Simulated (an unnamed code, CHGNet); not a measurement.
Elastic constant C12 (GPa) of 21 elemental metals, computed with the machine-learned potential CHGNet 0.3.0 (trained on PBE and PBE+U data) and with r²SCAN (plane waves, PAW; the unnamed code). The set holds measured phases with no doubt noted on the run or the magnetic state but for the caveats below. 5 more of the class have both values but aren't in it, for one of these reasons: built or high-temperature cells, doubts on the run or the magnetic state, unlike cells, values of zero, layered or molecular crystals. Solids without a value at one level (not run, failed, or a magnetic order lost), or held back for tests, aren't counted.

All rows, in order of the shift (worked out from unrounded values):

```
solid   CHGNet 0.3.0  r²SCAN  shift (%)
------  ------------  ------  ---------
bcc Rb          11.3    2.44        -78
bcc Ba          20.9    6.39        -69
bcc K           5.67    3.21        -43
hcp Zn          75.2    45.0        -40
hcp Os           354     237        -33
hcp Y           39.2    29.1        -26
fcc Ir           309     249      -19.5
fcc Cu           176     143      -19.0
hcp Zr          76.9    65.1      -15.3
hcp Mg          30.6    26.0      -15.0
fcc Rh           200     199       -0.2
fcc Pt           230     242       +5.5
fcc Sr          9.61    10.2       +5.7
fcc Ca          13.9    15.5      +11.1
bcc Li          10.4    12.2      +17.1
fcc Pd           139     170        +23
fcc Al          47.3    73.3        +55
fcc Au          91.4     144        +58
fcc Ag          57.3    92.7        +62
fcc Pb          24.7    40.9        +66
hcp Tl          16.2    30.0        +85
```

The shift from CHGNet 0.3.0 to r²SCAN has a median of -0.2 %, and eight in ten lie between -43 % and +62 %; r²SCAN is the larger in 10 of 21. Each level is at its own cell, so the shift holds the change of volume too.

The unnamed code's runs of these crystals have no spin polarisation. A magnetic state wasn't tried for fcc Pd, fcc Pt, hcp Y, fcc Rh with meta-GGA or hybrid levels, which favour moments.

Spin–orbit coupling is left out, also for the solids with elements from indium on (fcc Pt, hcp Os, bcc Ba, hcp Tl, fcc Ir, fcc Pb, fcc Au); its size isn't shown.

Each level is taken at its own relaxed cell. The unnamed code's density-functional and Hartree–Fock values are scalar-relativistic unless marked +SOC, with PAW data made under PBE.
